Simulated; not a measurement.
## Molecular dynamics of FH2O, charge -1

Input:

```yaml
crystal:
  periodic: [false, false, false]
  atoms:
    - { symbol: O, position_ang: [0.75713, 0.52407, -6.587739] }
    - { symbol: H, position_ang: [0.059019, 0.048171, -6.080031] }
    - { symbol: F, position_ang: [-0.647326, -0.470643, 6.716098] }
    - { symbol: H, position_ang: [-0.168823, -0.101598, 5.951672] }
total_charge: -1
basis:
  gaussian: { orbitals: def2-SVP }
hamiltonian:
  xc: lda
md:
  timestep: 0.5
  n_steps: 250
  ensemble: nvt_langevin
  temperature: 300.0
  initial_velocities: maxwell_boltzmann
  seed: 903453
  friction: 0.02
scf:
  lower_state_search: "off"
```

Run as:

```bash
$ dft run input.yaml --threads 1 --pin off --max-ram 2048MiB --backend cpu --events-out ev --progress --plain --runs-dir out
```

It starts from a relaxed structure.

Output, in part (one step line in 5, the closing report, with atoms numbered from 0):

```
md step     0: t =     0.00 fs  T =   225.0 K  F+E_penalty+E_count = -4757.10844103 eV  E_kin = 0.116334 eV  (83 SCF iters)
md step     5: t =     2.50 fs  T =   186.5 K  F+E_penalty+E_count = -4757.09234529 eV  E_kin = 0.096446 eV  (36 SCF iters)
md step    10: t =     5.00 fs  T =   252.1 K  F+E_penalty+E_count = -4757.10784527 eV  E_kin = 0.130321 eV  (36 SCF iters)
md step    15: t =     7.50 fs  T =   236.4 K  F+E_penalty+E_count = -4757.10068847 eV  E_kin = 0.122235 eV  (37 SCF iters)
md step    20: t =    10.00 fs  T =   261.8 K  F+E_penalty+E_count = -4757.09891843 eV  E_kin = 0.135363 eV  (33 SCF iters)
md step    25: t =    12.50 fs  T =   204.0 K  F+E_penalty+E_count = -4757.10068454 eV  E_kin = 0.105472 eV  (28 SCF iters)
md step    30: t =    15.00 fs  T =   363.8 K  F+E_penalty+E_count = -4757.09273092 eV  E_kin = 0.188111 eV  (33 SCF iters)
md step    35: t =    17.50 fs  T =   375.1 K  F+E_penalty+E_count = -4757.09212172 eV  E_kin = 0.193918 eV  (34 SCF iters)
md step    40: t =    20.00 fs  T =   366.1 K  F+E_penalty+E_count = -4757.07826662 eV  E_kin = 0.189288 eV  (36 SCF iters)
md step    45: t =    22.50 fs  T =   433.9 K  F+E_penalty+E_count = -4757.09850980 eV  E_kin = 0.224352 eV  (35 SCF iters)
md step    50: t =    25.00 fs  T =   477.5 K  F+E_penalty+E_count = -4757.09253780 eV  E_kin = 0.246868 eV  (36 SCF iters)
md step    55: t =    27.50 fs  T =   399.7 K  F+E_penalty+E_count = -4757.07299031 eV  E_kin = 0.206661 eV  (29 SCF iters)
md step    60: t =    30.00 fs  T =   437.0 K  F+E_penalty+E_count = -4757.08933727 eV  E_kin = 0.225940 eV  (28 SCF iters)
md step    65: t =    32.50 fs  T =   258.5 K  F+E_penalty+E_count = -4757.06661111 eV  E_kin = 0.133654 eV  (28 SCF iters)
md step    70: t =    35.00 fs  T =   281.9 K  F+E_penalty+E_count = -4757.08775931 eV  E_kin = 0.145773 eV  (33 SCF iters)
md step    75: t =    37.50 fs  T =   230.6 K  F+E_penalty+E_count = -4757.04885986 eV  E_kin = 0.119242 eV  (28 SCF iters)
md step    80: t =    40.00 fs  T =   327.2 K  F+E_penalty+E_count = -4757.08179211 eV  E_kin = 0.169166 eV  (19 SCF iters)
md step    85: t =    42.50 fs  T =   262.4 K  F+E_penalty+E_count = -4757.03834241 eV  E_kin = 0.135659 eV  (25 SCF iters)
md step    90: t =    45.00 fs  T =   367.2 K  F+E_penalty+E_count = -4757.08872984 eV  E_kin = 0.189880 eV  (28 SCF iters)
md step    95: t =    47.50 fs  T =   248.8 K  F+E_penalty+E_count = -4757.03430075 eV  E_kin = 0.128651 eV  (19 SCF iters)
md step   100: t =    50.00 fs  T =   334.4 K  F+E_penalty+E_count = -4757.09045408 eV  E_kin = 0.172904 eV  (25 SCF iters)
md step   105: t =    52.50 fs  T =   154.5 K  F+E_penalty+E_count = -4757.03642287 eV  E_kin = 0.079862 eV  (19 SCF iters)
md step   110: t =    55.00 fs  T =   342.4 K  F+E_penalty+E_count = -4757.08648914 eV  E_kin = 0.177019 eV  (28 SCF iters)
md step   115: t =    57.50 fs  T =   247.8 K  F+E_penalty+E_count = -4757.06908567 eV  E_kin = 0.128126 eV  (19 SCF iters)
md step   120: t =    60.00 fs  T =   229.6 K  F+E_penalty+E_count = -4757.08549342 eV  E_kin = 0.118699 eV  (20 SCF iters)
md step   125: t =    62.50 fs  T =   242.6 K  F+E_penalty+E_count = -4757.07719309 eV  E_kin = 0.125422 eV  (20 SCF iters)
md step   130: t =    65.00 fs  T =   263.7 K  F+E_penalty+E_count = -4757.05761039 eV  E_kin = 0.136327 eV  (34 SCF iters)
md step   135: t =    67.50 fs  T =   265.6 K  F+E_penalty+E_count = -4757.06844136 eV  E_kin = 0.137321 eV  (20 SCF iters)
md step   140: t =    70.00 fs  T =   236.3 K  F+E_penalty+E_count = -4757.05137025 eV  E_kin = 0.122151 eV  (28 SCF iters)
md step   145: t =    72.50 fs  T =   344.7 K  F+E_penalty+E_count = -4757.08121895 eV  E_kin = 0.178218 eV  (19 SCF iters)
md step   150: t =    75.00 fs  T =   304.9 K  F+E_penalty+E_count = -4757.04714048 eV  E_kin = 0.157636 eV  (19 SCF iters)
md step   155: t =    77.50 fs  T =   375.9 K  F+E_penalty+E_count = -4757.08613793 eV  E_kin = 0.194349 eV  (25 SCF iters)
md step   160: t =    80.00 fs  T =   328.7 K  F+E_penalty+E_count = -4757.04526136 eV  E_kin = 0.169926 eV  (28 SCF iters)
md step   165: t =    82.50 fs  T =   357.1 K  F+E_penalty+E_count = -4757.08552343 eV  E_kin = 0.184632 eV  (19 SCF iters)
md step   170: t =    85.00 fs  T =   239.9 K  F+E_penalty+E_count = -4757.07051907 eV  E_kin = 0.124036 eV  (19 SCF iters)
md step   175: t =    87.50 fs  T =   252.4 K  F+E_penalty+E_count = -4757.08289777 eV  E_kin = 0.130504 eV  (28 SCF iters)
md step   180: t =    90.00 fs  T =   255.3 K  F+E_penalty+E_count = -4757.07578732 eV  E_kin = 0.131992 eV  (19 SCF iters)
md step   185: t =    92.50 fs  T =   209.3 K  F+E_penalty+E_count = -4757.07787865 eV  E_kin = 0.108201 eV  (24 SCF iters)
md step   190: t =    95.00 fs  T =   205.1 K  F+E_penalty+E_count = -4757.07680894 eV  E_kin = 0.106040 eV  (25 SCF iters)
md step   195: t =    97.50 fs  T =   206.9 K  F+E_penalty+E_count = -4757.06089324 eV  E_kin = 0.106982 eV  (28 SCF iters)
md step   200: t =   100.00 fs  T =   232.1 K  F+E_penalty+E_count = -4757.07912956 eV  E_kin = 0.120020 eV  (19 SCF iters)
md step   205: t =   102.50 fs  T =   151.4 K  F+E_penalty+E_count = -4757.06853456 eV  E_kin = 0.078260 eV  (28 SCF iters)
md step   210: t =   105.00 fs  T =   174.8 K  F+E_penalty+E_count = -4757.07850065 eV  E_kin = 0.090364 eV  (28 SCF iters)
md step   215: t =   107.50 fs  T =   129.1 K  F+E_penalty+E_count = -4757.06789217 eV  E_kin = 0.066730 eV  (27 SCF iters)
md step   220: t =   110.00 fs  T =   145.6 K  F+E_penalty+E_count = -4757.07832540 eV  E_kin = 0.075287 eV  (27 SCF iters)
md step   225: t =   112.50 fs  T =   199.8 K  F+E_penalty+E_count = -4757.06257382 eV  E_kin = 0.103283 eV  (29 SCF iters)
md step   230: t =   115.00 fs  T =   202.4 K  F+E_penalty+E_count = -4757.06656456 eV  E_kin = 0.104628 eV  (29 SCF iters)
md step   235: t =   117.50 fs  T =   165.5 K  F+E_penalty+E_count = -4757.05798970 eV  E_kin = 0.085560 eV  (27 SCF iters)
md step   240: t =   120.00 fs  T =   176.6 K  F+E_penalty+E_count = -4757.07615479 eV  E_kin = 0.091322 eV  (28 SCF iters)
md step   245: t =   122.50 fs  T =    94.3 K  F+E_penalty+E_count = -4757.05521396 eV  E_kin = 0.048749 eV  (28 SCF iters)
md step   250: t =   125.00 fs  T =   147.6 K  F+E_penalty+E_count = -4757.06431355 eV  E_kin = 0.076301 eV  (28 SCF iters)
Total energy: -4757.06434223 eV, -174.8188901230 hartree
Atom 0 at     0.541035     0.795008    -6.526869 Å, force    -0.252171     0.348616    -0.159522 eV/Å
Atom 1 at     1.090467     0.045325    -6.231377 Å, force     0.253103    -0.346468     0.141999 eV/Å
Atom 2 at    -0.370266    -0.407953     6.289321 Å, force    -0.193787     0.302575     0.980752 eV/Å
Atom 3 at    -0.559871    -0.107212     7.232178 Å, force     0.192856    -0.304723    -0.963229 eV/Å
Dipole moment:    -0.123729    -0.457543     3.569294 e Å
```

All steps were run. The mean temperature of the second half is 23 % below the set value. A run of 0.12 ps of so small a system gives no equilibrium averages. Limits of this set-up: an anion without diffuse functions, the dipole of an ion depends on the origin.

The same pairs are bonded in the first frame and the last. Pairs count as bonded within 1.25 times the sum of covalent radii (0.12 Å more for H–H).

Last frame:

```xyz
4
Properties=species:S:1:pos:R:3
O 0.541 0.795 -6.527
H 1.091 0.045 -6.231
F -0.370 -0.408 6.289
H -0.560 -0.107 7.232
```

The run took 57 s on 1 thread of Intel(R) Xeon(R) Platinum 8259CL CPU @ 2.50GHz (Skylake/Cascade Lake) (shared host), peak memory 0.092 GiB.
